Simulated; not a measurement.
Program: an electronic-structure code.

The input (input.yaml):

```yaml
crystal:
  periodic: [false, false, false]
  atoms:
    - { symbol: B, position_ang: [0.182629, -0.69867, 0.245715] }
    - { symbol: "N", position_ang: [0.060445, -0.167259, 1.547223] }
    - { symbol: H, position_ang: [-0.837653, -0.023896, 2.002889] }
    - { symbol: H, position_ang: [0.868909, 0.052609, 2.130643] }
    - { symbol: O, position_ang: [1.443902, -0.903062, -0.27034] }
    - { symbol: H, position_ang: [1.404284, -1.257759, -1.172695] }
    - { symbol: H, position_ang: [-0.828979, -0.962951, -0.388727] }
    - { symbol: H, position_ang: [-0.546934, 3.158083, 1.166848] }
    - { symbol: H, position_ang: [-0.374904, 2.406506, 1.168944] }
basis:
  gaussian: { orbitals: def2-SVP }
hamiltonian:
  xc: pbe
  dispersion: d4
neb:
  order_check: false
  images: 7
  f_tol: 0.05
  max_iterations: 8
  initial_path: linear
  final_atoms:
    - { symbol: B, position_ang: [0.16086392, 0.38460818, 0.00588008] }
    - { symbol: "N", position_ang: [-0.12183227, 0.34331678, 1.68772051] }
    - { symbol: H, position_ang: [-0.37710595, -0.59662837, 2.02568895] }
    - { symbol: H, position_ang: [0.74579079, 0.61705468, 2.17219945] }
    - { symbol: O, position_ang: [1.31577455, -0.43739703, -0.21693471] }
    - { symbol: H, position_ang: [1.0542261, -1.2924273, -0.59206151] }
    - { symbol: H, position_ang: [-0.91933801, -0.00833353, -0.4634575] }
    - { symbol: H, position_ang: [0.37902431, 1.5931552, -0.15286346] }
    - { symbol: H, position_ang: [-0.86570443, 1.00025239, 1.9643282] }
  n_images: 5
```

Command:

```bash
$ dft run input.yaml --threads 2 --pin off --max-ram 3072MiB --backend cpu --events-out ev --progress --plain --runs-dir out
```

Problem. What does the program answer?

Solution. The input was rejected before any iteration.

```
Error: YAML parse error: error: line 34 column 3: unknown field `n_images`, expected one of images, spring, climbing, order_check, relax_end_points, f_tol, exx_force_gate, max_iterations, max_displacement, density_extrapolation, optimiser, initial_path, freeze_fraction, magnetization_jump, magnetization_bend, levels_near_fermi, parallel_images, constraints, final_atoms
  --> <input>:34:3
   |
32 |     - { symbol: H, position_ang: [0.37902431, 1.5931552, -0.1528634…
33 |     - { symbol: H, position_ang: [-0.86570443, 1.00025239, 1.964328…
34 |   n_images: 5
   |   ^ unknown field `n_images`, expected one of images, spring, climbing, order_check, relax_end_points, f_tol, exx_force_gate, max_iterations, max_displacement, density_extrapolation, optimiser, initial_path, freeze_fraction, magnetization_jump, magnetization_bend, levels_near_fermi, parallel_images, constraints, final_atoms
```

Timing: the PBE-D4/def2-SVP path search behind this (9 atoms in its input) lasted 0.02 s of wall time on 2 threads of Arm Neoverse V1. The host was shared, so the time is rough. The program was a development build.
